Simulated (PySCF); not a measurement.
Computed properties of acetic acid (C₂H₄O₂), SMILES OC(C)=O

C2H4O2, SMILES CC(=O)O. The structure is a stationary point at PBE0-D3(BJ)/def2-SVP. One conformer was computed; it need not be the lowest. All values are computed for the isolated molecule unless a solvent is named; none is compared with measurement here.

**Structure.** The optimised structure has Cs symmetry. All 18 harmonic modes at PBE0-D3(BJ)/def2-SVP (PySCF) are real, so it is a minimum. With heavy atoms numbered as in [CH3:1][C:2]([OH:3])=[O:4], the shortest bond between them is C2–O4 at 1.202 Å and the longest C1–C2 at 1.499 Å.

**Vibrations.** The strongest infrared lines (harmonic, unscaled, degenerate partners summed) lie at 1907 cm⁻¹ (328 km/mol, C 64 %, O 33 %), 1231 cm⁻¹ (203 km/mol, H 53 %, O 36 %, C 11 %), 1427 cm⁻¹ (114 km/mol, H 48 %, C 46 %). The softest mode is at 79 cm⁻¹ and the zero-point energy is 39.1 kcal/mol.

**Electronic structure.** ωB97X/def2-TZVPD (PySCF) places the frontier levels at -10.67 and 1.67 eV, a gap of 12.34 eV, and gives a dipole moment of 1.82 D and a mean polarisability of 33.9 bohr³. PBE/def2-TZVPD (PySCF) at the same geometry gives -6.50 and -1.06 eV, so its gap is 6.90 eV narrower. An orbital gap is neither the optical nor the fundamental gap.

**Excitations.** TDDFT-B3LYP/def2-SVPD (PySCF) has S1 at 5.84 eV (212 nm, f = 0.000, dark); the most intense of the 10 singlets computed lies at 8.65 eV (f = 0.17). T1 (TDA) is at 5.33 eV. TDDFT-PBE/def2-SVPD (PySCF) puts S1 at 5.65 eV. No vertical singlet excitation falls in the visible range (under 3.1 eV).

**NMR.** GIAO shifts at PBE0/pcSseg-1 (PySCF) (non-relativistic, atoms alike by connectivity averaged): ¹³C from 22.0 to 175.3 ppm against TMS; ¹H from 2.3 to 5.8 ppm against TMS.

**Solvation.** SMD-B3LYP/6-31G* (PySCF) gives -5.5 kcal/mol in water, -5.0 kcal/mol in ethylethanoate, -5.3 kcal/mol in cyclohexanone (1 M in both phases, gas-phase geometry); of these solvents water holds the molecule best.
